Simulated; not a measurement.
**AlPH (doublet): one geometry, many settings**

The task here is to estimate one member of a computed series from the others.

Method: the settings change from run to run; program: unnamed code, Gaussian basis.

27 further runs of the same task are left out: 8 for a known fault of the program, 5 that didn't finish, 14 set aside as unsound or not needed.

## The geometry

The geometry is a PBE0/def2-TZVP stationary point (not a proven minimum).

3 atoms, charge 0, spin multiplicity 2.

Atoms are counted from 1 here; the program's logs count them from 0.

Bond lengths: Al1–P2 2.144 Å, Al1–H3 1.581 Å. Angles: P2–Al1–H3 180.0°.

Set-up of the first run:

Contents of in.yaml:

```yaml
crystal:
  periodic: [false, false, false]
  atoms:
    - {symbol: Al, position_ang: [0.000000, 0.000000, 0.187600]}
    - {symbol: P, position_ang: [0.000000, 0.000000, -1.956600]}
    - {symbol: H, position_ang: [0.000000, 0.000000, 1.769000]}
basis:
  gaussian: {orbitals: cc-pVDZ}
magnetization: {spin_polarized: false, initial_magnetization: 1}
correlation: {active_space: {window: {electrons: 9, orbitals: 5}, fixed_orbitals: true}}
accuracy: high
```

The run is started by

```bash
$ dft run in.yaml --threads 1 --pin off --events-out ev --progress --plain --max-ram 2393MiB
```

Among the steps run: CASCI(9,5)/cc-pVDZ; BCCD on UHF/cc-pVDZ; CCSDT(Q)/B on UHF/cc-pVDZ; CCSDT(Q)/B/cc-pVDZ.

One table of the session follows, with a row left open; its other results are not shown here.

| level | from UCCSDT(Q) (meV) |
| --- | --- |
| CASCI(9,5)/cc-pVDZ | 5220.6 |
| BCCD on UHF/cc-pVDZ | 289.1 |
| CCSDT(Q)/B on UHF/cc-pVDZ | 3.0 |
| CCSDT(Q)/B/cc-pVDZ (on PBE0 orbitals) | ? |

Estimate the missing values for CCSDT(Q)/B/cc-pVDZ (on PBE0 orbitals).

The run gave: from UCCSDT(Q) (meV): 70.3. In the column «from UCCSDT(Q) (meV)» it lies between CCSDT(Q)/B on UHF/cc-pVDZ (3.0) and BCCD on UHF/cc-pVDZ (289.1).

Timing: 5 timed runs behind this (inputs of 3 atoms) took 2.6 to 34 s of wall time each (median 20 s), on one thread of Intel Xeon at 2.5 GHz. For example: BCCD/cc-pVDZ, 12 s; CCSDT(Q)/cc-pVDZ, 29 s. Each time covers all that its run computed. The hosts were shared, and the program was a development build.
